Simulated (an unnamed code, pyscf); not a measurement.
PH₂• + silyl (SiH₃•) → •H₂Si–PH₂ + H atom (H•), a substitution at Si on the triplet surface: H–Si broken, P–Si formed. Structures and frequencies: ωB97X-D3(BJ)/def2-SVP in PySCF. Wave-function energies: unnamed code, frozen core, RHF or UHF references. In kJ/mol, from the separated reactants.

Cost: rough CPU time of the saddle's run relative to CCSD(T)/cc-pV(D+d)Z, from one job on a shared machine, with the HF step and its search for lower states.

```
level                   barrier  reaction energy  cost
----------------------  -------  ---------------  ----
M06-2X/def2-TZVP         108.97           +78.92     –
ωB97M-D3(BJ)/def2-TZVP   108.81           +77.88     –
CCSD(T)/cc-pV(D+d)Z      143.14           +96.39     1
CCSDT(Q)/cc-pV(D+d)Z        ___              ___    43
CCSD(T)/cc-pV(T+d)Z      122.43           +87.84     5
CCSD(T)/cc-pV(Q+d)Z         ___           +83.39     –
```

Problem. What belongs in the gaps?

Solution. 
- CCSDT(Q)/cc-pV(D+d)Z, barrier: 140.94
- CCSDT(Q)/cc-pV(D+d)Z, reaction energy: +95.73
- CCSD(T)/cc-pV(Q+d)Z, barrier: 115.34

In cc-pV(D+d)Z, going from CCSD(T) to CCSDT(Q) shifts the barrier by -2.20 and the reaction energy by -0.66 kJ/mol. With HF in the quadruple-zeta basis and the correlation energy extrapolated as X⁻³ from X = 3, 4, CCSD(T) gives 109.61 and +79.53; adding the double-zeta shift gives ΔE‡ = 107.42 and ΔE = +78.88 kJ/mol, without core correlation, relativity or geometry relaxation at these levels. PH₂• + SiH₃• also meet on a surface of lower spin, which isn't treated here. •H₂Si–PH₂ + H• also meet on a surface of lower spin, which isn't treated here. •H₂Si–PH₂ lies 30.33 kJ/mol over its isomer H₃Si–PH•, and others may lie lower still (electronic energy, ωB97M-D3(BJ)). This is the saddle that the search found; another between the same sides may lie lower. The angle at the attacked Si is 149°.
